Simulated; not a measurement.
in.yaml

```yaml
crystal:
  periodic: [false, false, false]
  atoms:
    - {symbol: B, position_ang: [0.000000, -0.622255, -0.119911]}
    - {symbol: Cl, position_ang: [0.000000, 0.023601, -1.372169]}
    - {symbol: Cl, position_ang: [0.000000, 0.166149, 1.408735]}
basis:
  gaussian: {orbitals: def2-mTZVP}
magnetization: {spin_polarized: false, initial_magnetization: 1}
correlation: {method: ccsd_t, electrons: outside_noble_gas}
accuracy: high
scf: {lower_state_search: full}
output: {forces: true}
```

```sh
$ dft run in.yaml --threads 1 --pin off --events-out ev --progress --plain --max-ram 2393MiB
```

Task: Roughly how long does this take on 1 thread of Arm Neoverse V1, shared host, and how much host memory?

Result: 45 s wall and 0.44 GiB.

```
1122 factors; integrals over basis functions are off by at most 3.7e-9 eV
mean field evaluation 1: about -25676.5416 eV, gradient 1.2e1 eV
mean field evaluation 2: about -25676.5489 eV, gradient 1.2e1 eV
mean field evaluation 4: about -25677.4714 eV, gradient 1.9e0 eV
mean field evaluation 8: about -25677.4917 eV, gradient 1.8e-4 eV
mean field evaluation 16: about -25677.4631 eV, gradient 1.9e0 eV
mean field evaluation 32: about -25526.1364 eV, gradient 4.0e2 eV
mean field evaluation 64: about -25677.4917 eV, gradient 8.6e-4 eV
mean field evaluation 96: about -25677.4917 eV, gradient 6.7e-6 eV
mean field evaluation 128: about -25614.9553 eV, gradient 2.0e2 eV
mean field evaluation 160: about -25674.7158 eV, gradient 2.1e0 eV
mean field -25677.49174284 eV, -943.6304167205 hartree, gradient 5.2e-8 eV, S^2 0.750000; 9 other end points of the search recorded, 0 dependent functions left out
mean field evaluation 192: about -25677.5387 eV, gradient 1.6e-3 eV
determinant -25677.49174284 eV, -943.6304167205 hartree, with singles and doubles -25687.54484625 eV, -943.9998614563 hartree
determinant -25674.77794033 eV, -943.5306863176 hartree, with singles and doubles -25685.04656084 eV, -943.9080511609 hartree
11 core orbitals not correlated: weight in the atoms' cores, before any rotation towards them, 1.000 or more for the frozen orbitals, at most 0.000 for the correlated occupied ones
reference -25677.49174284 eV, -943.6304167205 hartree; 9, 8 occupied and 43, 44 virtual orbitals, 1122 factors
second order -9.36190204 eV of doubles, -0.03053512 eV of singles
cycle   1  -10.05326371 eV  change   -1.6e-4 eV  update   4.2e-4
cycle   2  -10.05329612 eV  change   -3.2e-5 eV  update   2.5e-4
cycle   3  -10.05328863 eV  change    7.5e-6 eV  update   1.2e-4
cycle   4  -10.05328777 eV  change    8.6e-7 eV  update   3.0e-5
cycle   5  -10.05332647 eV  change   -3.9e-5 eV  update   6.8e-6
cycle   6  -10.05333429 eV  change   -7.8e-6 eV  update   2.8e-6
cycle   7  -10.05333274 eV  change    1.5e-6 eV  update   8.8e-7
cycle   8  -10.05333199 eV  change    7.5e-7 eV  update   3.4e-7
cycle   9  -10.05333210 eV  change   -1.1e-7 eV  update   1.4e-7
cycle  10  -10.05333209 eV  change    1.1e-8 eV  update   5.0e-8
cycle  11  -10.05333212 eV  change   -3.1e-8 eV  update   2.4e-8
cycle  12  -10.05333185 eV  change    2.7e-7 eV  update   8.0e-8
cycle  13  -10.05333186 eV  change   -6.5e-9 eV  update   2.1e-8
cycle  14  -10.05333185 eV  change    4.1e-9 eV  update   5.7e-9
cycle  15  -10.05333185 eV  change  -5.3e-10 eV  update   2.4e-9
cycle  16  -10.05333185 eV  change  -1.5e-10 eV  update  8.5e-10
perturbative correction -0.28032674 eV, -0.0103018178 hartree
the calculation of the forces begins
Total energy: -25687.82540144 eV, -944.0101716695 hartree
Atom 0 at     0.000000    -0.622255    -0.119911 Å, force     0.000000    -8.573658    15.535686 eV/Å
Atom 1 at     0.000000     0.023601    -1.372169 Å, force    -0.000000     8.243067   -17.056048 eV/Å
Atom 2 at     0.000000     0.166149     1.408735 Å, force    -0.000000     0.330590     1.520362 eV/Å
Dipole moment:    -0.000000     0.132707    -0.339244 e Å
```

Forces (eV/Å):
```
B     0.000  -8.574  15.536
Cl    0.000   8.243 -17.056
Cl    0.000   0.331   1.520
```
